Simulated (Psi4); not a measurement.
# B3LYP/6-31G(d) (spherical functions) run of H3NO (hydroxylamine)

What is the vertical singlet–triplet gap of H3NO (hydroxylamine) at B3LYP/6-31G* (spherical functions)? 

Program for the calculation: Psi4 1.11.

## 1. The structure to begin with

H3NO has 5 atoms, charge 0, and is taken as a singlet. SMILES: `NO`. Geometry: relaxed at PBE0-D4/def2-TZVP. This is one conformer, not always the lowest.

Bond lengths: N1–O2 1.422 Å, N1–H3 1.016 Å, N1–H4 1.016 Å, O2–H5 0.960 Å. Angles: N1–O2–H5 102.8°, O2–N1–H3 104.5°, O2–N1–H4 104.5°, H3–N1–H4 106.0°.

## 2. Energy and forces at B3LYP/6-31G(d) (spherical functions)

Contents of calc.in:

```
memory 2200 mb

molecule geom {
  0 1
  N     -0.165120    -0.361290    -0.321170
  O      0.364460     0.666040     0.508060
  H     -0.162690    -1.190020     0.266770
  H     -1.141650    -0.109840    -0.446210
  H      1.105010     0.995100    -0.007440
  units angstrom
  symmetry c1
  no_reorient
  no_com
}

set {
  basis                6-31G*
  puream               true
  e_convergence        1e-09
  d_convergence        1e-08
  scf_type             pk
  dft_radial_points    99
  dft_spherical_points 590
}

gradient("b3lyp")
print_variables()
```

On the command line:

```
psi4 -i calc.in -o calc.out -n 1
```

calc.out:

```text
[...]
  Running in c1 symmetry.
[...]
  Nuclear repulsion =   39.593666393662190
[...]
  Multiplicity = 1
[...]
  Nalpha       = 9
  Nbeta        = 9
[...]
    Number of basis functions: 34
[...]
   @RKS iter   1:  -131.55895235623228   -2.43714e-01   1.69414e-02 ADIIS/DIIS
[...]
   @RKS iter  10:  -131.70140537307191   -1.70530e-13   1.67235e-09 DIIS
[...]
    Orbital Energies [Eh]
    ---------------------
    Doubly Occupied:
       1A    -19.154837     2A    -14.354948     3A     -1.050908
       4A     -0.797670     5A     -0.497980     6A     -0.492715
       7A     -0.426967     8A     -0.279504     9A     -0.247371
[...]
  @RKS Final Energy:  -131.70140537307191
   => Energetics <=
    Nuclear Repulsion Energy =             39.5936663936621898
    One-Electron Energy =                -258.3272342123619865
    Two-Electron Energy =                 100.4784517344010482
    DFT Exchange-Correlation Energy =     -13.4462892887731691
    Empirical Dispersion Energy =           0.0000000000000000
    VV10 Nonlocal Energy =                  0.0000000000000000
    Total Energy =                       -131.7014053730719070
[...]
 Multipole Moments:
 ------------------------------------------------------------------------------------
     Multipole            Electronic (a.u.)      Nuclear  (a.u.)        Total (a.u.)
 ------------------------------------------------------------------------------------
 L = 1.  Multiply by 2.5417464519 to convert [e a0] to [Debye]
 Dipole X            :         -3.0630219            2.9489365           -0.1140854
 Dipole Y            :         -4.8792345            4.7139785           -0.1652560
 Dipole Z            :         -3.1710382            3.0791386           -0.0918996
 Magnitude           :                                                    0.2208405
[...]
  -Total Gradient:
     Atom            X                  Y                   Z
    ------   -----------------  -----------------  -----------------
       1       -0.001441595257     0.006178235538     0.011326274001
       2        0.003263661208    -0.005439445434    -0.012707318611
       3        0.000596652368     0.003038706600    -0.003272589636
       4        0.004321941840    -0.001100866894    -0.000546949917
       5       -0.006741388567    -0.002676801089     0.005201120619
[...]
```

Run time: 8.4 s. Hardware: 1 thread of Intel Xeon Platinum 8259CL at 2.50GHz (Skylake/Cascade Lake), shared host; peak memory 0.5 GiB.

## 3. The triplet: the energy at UB3LYP/6-31G(d) (spherical functions)

Contents of input.json:

```json
{
  "schema_name": "qcschema_input",
  "schema_version": 1,
  "molecule": {
    "schema_name": "qcschema_molecule",
    "schema_version": 2,
    "symbols": ["N", "O", "H", "H", "H"],
    "geometry": [-0.31203158, -0.68273915, -0.60692334, 0.68872958, 1.25863319, 0.96009425, -0.30743954, -2.24881188, 0.50412224, -2.15740583, -0.20756752, -0.84321469, 2.08816626, 1.88046647, -0.01405956],
    "molecular_charge": 0,
    "molecular_multiplicity": 3,
    "fix_symmetry": "c1",
    "fix_com": true,
    "fix_orientation": true
  },
  "driver": "energy",
  "model": {
    "method": "b3lyp",
    "basis": "6-31G*"
  },
  "keywords": {
    "reference": "uks",
    "puream": true,
    "e_convergence": 1e-09,
    "d_convergence": 1e-08,
    "scf_type": "pk",
    "dft_radial_points": 99,
    "dft_spherical_points": 590,
    "maxiter": 100,
    "scf_properties": ["DIPOLE", "MAYER_INDICES", "LOWDIN_CHARGES"]
  }
}
```

On the command line:

```
psi4 --qcschema input.json -n 1 --memory 2200MB
```

stdout:

```text
[...]
  Running in c1 symmetry.
[...]
  Nuclear repulsion =   39.593666455499566
[...]
  Multiplicity = 3
[...]
  Nalpha       = 10
  Nbeta        = 8
[...]
    Number of basis functions: 34
[...]
   @UKS iter   1:  -131.26053509110326    5.47030e-02   1.91037e-02 DIIS/ADIIS
[...]
   @UKS iter  19:  -131.44521379893962   -7.78755e-12   9.33255e-09 DIIS
[...]
   @S^2 Observed:                2.004700146E+00
[...]
    Orbital Energies [Eh]
    ---------------------
    Alpha Occupied:
       1A    -19.128297     2A    -14.415927     3A     -1.067968
       4A     -0.848367     5A     -0.543013     6A     -0.517018
       7A     -0.481358     8A     -0.346472     9A     -0.282215
      10A     -0.005388
    Alpha Virtual:
      11A      0.061047    12A      0.123049    13A      0.133214
      14A      0.571228    15A      0.667440    16A      0.684948
      17A      0.816401    18A      0.822944    19A      0.844491
      20A      0.948574    21A      0.971183    22A      1.048180
      23A      1.258196    24A      1.410328    25A      1.448137
[...]
  @UKS Final Energy:  -131.44521379893962
   => Energetics <=
    Nuclear Repulsion Energy =             39.5936664554995659
    One-Electron Energy =                -257.8288428111293342
    Two-Electron Energy =                 100.2321679713639924
    DFT Exchange-Correlation Energy =     -13.4422054146738610
    Empirical Dispersion Energy =           0.0000000000000000
    VV10 Nonlocal Energy =                  0.0000000000000000
    Total Energy =                       -131.4452137989396192
  UHF NO Occupations:
  HONO-2 :    8  A 1.9991300
  HONO-1 :    9  A 1.0000000
[...]
 Multipole Moments:
 ------------------------------------------------------------------------------------
     Multipole            Electronic (a.u.)      Nuclear  (a.u.)        Total (a.u.)
 ------------------------------------------------------------------------------------
 L = 1.  Multiply by 2.5417464519 to convert [e a0] to [Debye]
 Dipole X            :         -3.4137942            2.9489365           -0.4648577
 Dipole Y            :         -5.3053892            4.7139785           -0.5914107
 Dipole Z            :         -3.3337022            3.0791386           -0.2545636
 Magnitude           :                                                    0.7941423
[...]
```

The result, in JSON:

```text
{
 "driver": "energy",
 "model": {
  "method": "b3lyp",
  "basis": "6-31G*"
 },
 "success": true,
 "return_result": -131.44521379893962,
 "properties": {
  "calcinfo_nbasis": 34,
  "calcinfo_nmo": 34,
  "calcinfo_nalpha": 10,
  "calcinfo_nbeta": 8,
  "calcinfo_natom": 5,
  "nuclear_repulsion_energy": 39.593666455499566,
  "return_energy": -131.44521379893962,
  "scf_one_electron_energy": -257.82884281112933,
  "scf_two_electron_energy": 100.23216797136399,
  "scf_xc_energy": -13.442205414673861,
  "scf_dipole_moment": [-0.46485773735815883, -0.5914106990651788, -0.2545635833976623],
  "scf_total_energy": -131.44521379893962,
  "scf_iterations": 19
 }
}
```

It took 19 s on 1 thread of Intel Xeon Platinum 8259CL at 2.50GHz (Skylake/Cascade Lake), shared host; peak memory 0.49 GiB.

## 4. Outcome

Level: B3LYP/6-31G* (spherical functions).

```
                                        quantity          value
                           singlet: total energy  -131.70141 Eh
                          singlet: dipole moment         0.56 D
                            singlet: HOMO energy       -6.73 eV
                            singlet: LUMO energy        2.38 eV
                          singlet: HOMO–LUMO gap        9.11 eV
               singlet: largest force on an atom     0.730 eV/Å
                           triplet: total energy  -131.44521 Eh
                          triplet: dipole moment         2.02 D
     triplet: HOMO energy (highest over α and β)       -0.15 eV
                                   triplet: ⟨S²⟩          2.005
vertical energy of the triplet above the singlet       6.971 eV
```

What this shows: At this shape the triplet lies 6.97 eV (161 kcal/mol) above the singlet. The largest force (singlet) is 0.73 eV/Å: the shape isn't a stationary point for this species at this level.
